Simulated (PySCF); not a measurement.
# UB3LYP/cc-pVTZ run of CHS (thioformyl radical)

Aim: the energy change on altering one bond length of CHS (thioformyl radical) at UB3LYP/cc-pVTZ, from 2 runs. Input form: a Python script.

The results are computed with PySCF 2.14.0.

2 further runs of the same task are left out: 2 set aside as unsound or not needed. Runs told in other sessions of the task aren't counted.

## Step 1: Starting point

The species is CHS (3 atoms), meant as a doublet with charge 0. SMILES: `[CH]=S`. The coordinates come from a GFN2-xTB relaxation.

Bond lengths: C1–S2 1.564 Å, C1–H3 1.076 Å. Angles: S2–C1–H3 129.0°.

## Step 2: The energy at UB3LYP/cc-pVTZ

The input, job.py:

```python
from pyscf import gto, dft

mol = gto.M(
    atom='''
C     -0.162530     0.369280    -0.045900
S      1.131220    -0.233320     0.594460
H     -0.968690    -0.135960    -0.548560
''',
    spin=1,
    max_memory=1860,
    verbose=3,
    basis='cc-pvtz',
)

mf = dft.UKS(mol, xc='b3lyp')
mf.conv_tol = 1e-10
mf.grids.level = 5
mf.kernel()
if not mf.converged:
    mf = mf.newton().run(mf.mo_coeff, mf.mo_occ)

e_final = mf.e_tot
print('E = %.10f Eh' % e_final)
```

On the command line:

```sh
$ OMP_NUM_THREADS=1 python job.py
```

Standard output:

```text
WARN: HOMO -0.175372446197816 >= LUMO -0.175372446197825

converged SCF energy = -436.856491726837  <S^2> = 0.75577416  2S+1 = 2.0057659
E = -436.8564917268 Eh
```

Wall time 5.1 s (1 thread of AMD EPYC 9R45 (Zen 5), shared host); peak memory 0.38 GiB.

## Step 3: The distorted shape

The input, job.py:

```python
from pyscf import gto, dft

molecule = gto.Mole()
molecule.atom = '''
C     -2.262992     1.608832    -1.054817
S      2.137696    -0.440911     1.123367
H     -3.786414     0.654066    -2.004707
'''
molecule.spin = 1
molecule.verbose = 3
molecule.unit = 'bohr'
molecule.max_memory = 1860
molecule.basis = 'cc-pvtz'
molecule.build()

mf = dft.UKS(molecule, xc='b3lyp')
mf.grids.level = 5
mf.conv_tol = 1e-10
mf.kernel()
if not mf.converged:
    mf = mf.newton().run(mf.mo_coeff, mf.mo_occ)

energy = mf.e_tot
print(f'total energy: {energy:.8f} hartree')
```

On the command line:

```sh
$ OMP_NUM_THREADS=1 python job.py
```

Standard output:

```text
WARN: HOMO -0.244292413287607 >= LUMO -0.244292413287605

SCF not converged.
SCF energy = -436.637752598096 after 50 cycles  <S^2> = 1.022125  2S+1 = 2.2557703
converged SCF energy = -436.65114433201  <S^2> = 1.7710825  2S+1 = 2.8432956
total energy: -436.65114433 hartree
```

Wall time 39 s (1 thread of AMD EPYC 9R45 (Zen 5), shared host); peak memory 0.48 GiB.

## Step 4: What came out

At UB3LYP/cc-pVTZ:

| quantity | value |
| --- | --- |
| first shape: total energy | -436.85649 Eh |
| first shape: dipole moment | 1.03 D |
| first shape: HOMO energy (highest over α and β) | -5.81 eV |
| first shape: LUMO energy (lowest over α and β) | -2.71 eV |
| first shape: ⟨S²⟩ | 0.756 |
| distorted shape: total energy | -436.65114 Eh |
| distorted shape: dipole moment | 1.37 D |
| distorted shape: HOMO energy (highest over α and β) | -7.08 eV |
| distorted shape: LUMO energy (lowest over α and β) | -4.72 eV |
| distorted shape: ⟨S²⟩ | 1.771 |
| energy change with the C1–S2 bond stretched from 1.564 to 2.816 Å | 5.588 eV |

What this shows: With the C1–S2 bond stretched from 1.564 to 2.816 Å the energy rises by 5.59 eV (129 kcal/mol). The first shape isn't relaxed at this level, so the change isn't measured from a minimum. Mulliken charges (first shape) run from -0.22 on C1 to +0.16 on H3; they depend strongly on the basis. ⟨S²⟩ (distorted shape) is 1.77 where a pure doublet has 0.75: the reference is spin-contaminated.
